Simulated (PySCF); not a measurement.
Donors bound to Ga(F)3. All species are isolated molecules in the gas phase. One relaxed conformer stands for each flexible species; it need not be the lowest. Strings in code marks are SMILES.

Computed with PBE-D3(BJ)/def2-TZVP // PBE-D3(BJ)/def2-SVP in PySCF 2.14.0. Delta-SCF ions had no search for a lower state. Excitations are Tamm–Dancoff values on a coarser integration grid. The basis has no diffuse functions, so Rydberg states are missing or too high.

```json
[
 {"species": "adduct with H2O", "T1 excitation (TDA) (eV)": "6.33", "HOMO–LUMO gap (eV)": "[?]", "HOMO (eV)": "-8.77", "vertical ionisation energy (Delta-SCF) (eV)": "–"},
 {"species": "free base O(CH3)2 (`COC`)", "T1 excitation (TDA) (eV)": "6.23", "HOMO–LUMO gap (eV)": "6.38", "HOMO (eV)": "-5.86", "vertical ionisation energy (Delta-SCF) (eV)": "9.72"},
 {"species": "adduct with pyridine ([Ga(F)3(pyridine)])", "T1 excitation (TDA) (eV)": "4.15", "HOMO–LUMO gap (eV)": "4.48", "HOMO (eV)": "-7.93", "vertical ionisation energy (Delta-SCF) (eV)": "–"},
 {"species": "adduct with CH3CN ([Ga(F)3(CH3CN)])", "T1 excitation (TDA) (eV)": "[?]", "HOMO–LUMO gap (eV)": "5.47", "HOMO (eV)": "[?]", "vertical ionisation energy (Delta-SCF) (eV)": "–"}
]
```

**Question.** Fill in the missing entries.

**Answer.** 
- adduct with H2O, HOMO–LUMO gap (eV): 6.47
- adduct with CH3CN ([Ga(F)3(CH3CN)]), T1 excitation (TDA) (eV): 5.46
- adduct with CH3CN ([Ga(F)3(CH3CN)]), HOMO (eV): -7.98
